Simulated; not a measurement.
A nudged elastic band was laid between two geometries of BH$_{5}$O (7 atoms, charge 0, multiplicity 1).

All numbers below come from RKS B3LYP-D4/6-31G*.

```yaml
movable_images: 9
climbing_image: yes
spring: 5.0 eV/Å²
optimiser: quadratic models (default)
start_path: through a guess of the saddle point
force_threshold: 0.05 eV/Å
iteration_limit: 60
end_points: relaxed
```

Image 0:

```xyz
7
Properties=species:S:1:pos:R:3
B -0.014 0.010 0.057
H -0.395 0.484 1.102
H 1.139 0.207 -0.220
H -0.799 0.050 -0.854
O 0.010 -1.690 0.402
H -0.888 -1.935 0.684
H 0.582 -1.815 1.178
```

Image 10:

```xyz
7
Properties=species:S:1:pos:R:3
B 0.071 -0.277 -0.963
H 0.031 -0.912 3.327
H 1.121 0.271 -1.118
H -0.889 -0.048 -1.647
O 0.006 -1.188 0.038
H -0.868 -1.601 0.116
H 0.162 -0.934 2.595
```

Problem. What changes between the two ends?

Solution. Bonds broken: B1–H2, O5–H7. Bonds formed: H2–H7. BH5O becomes BH3O + H2.

Problem. Give the energies along the band, and the barrier.

Solution. It converged. The highest image is number 3 of 0 to 10, 1.05 eV above the first end and 1.92 eV above the last; the last end lies 0.86 eV below the first. A vibrational analysis at the climbing image gives one clearly imaginary mode, 1422i cm⁻¹: a first-order saddle point. The orbitals stay closed-shell, which can raise the energy where a bond breaks towards radicals; this wasn't checked here.

```
image  path coordinate (Å)  energy (eV)  B1–H2 (Å)  O5–H7 (Å)  H2–H7 (Å)
    0                 0.00         0.00       1.21       0.97       2.50
    1                 0.60         0.02       1.21       0.97       2.31
    2                 1.21         0.23       1.22       0.98       1.71
    3                 1.81         1.05       1.34       1.28       1.02
    4                 2.41        -0.08       1.81       1.87       0.76
    5                 3.01        -0.68       2.35       2.38       0.74
    6                 3.61        -0.82       2.88       2.80       0.74
    7                 4.21        -0.84       3.41       2.83       0.74
    8                 4.81        -0.85       3.78       2.72       0.74
    9                 5.40        -0.86       4.08       2.63       0.74
   10                 6.00        -0.86       4.34       2.57       0.74
```

Problem. What is the geometry of the highest image?

Solution. 
```xyz
7
Properties=species:S:1:pos:R:3
B 0.075 -0.251 0.010
H -0.039 0.178 1.278
H 1.127 0.149 -0.380
H -0.948 0.050 -0.530
O 0.149 -1.787 0.425
H -0.723 -2.186 0.274
H -0.008 -0.842 1.272
```

Problem. What are the harmonic wavenumbers there?

Solution. 1422i, 538, 799, 830, 1048, 1100, 1104, 1207, 1323, 1365, 1990, 2148, 2616, 2714, 3755 cm⁻¹.

The run took 2.5 min on 1 thread of Arm Neoverse V2, with other jobs on the host, peak memory 0.081 GiB.
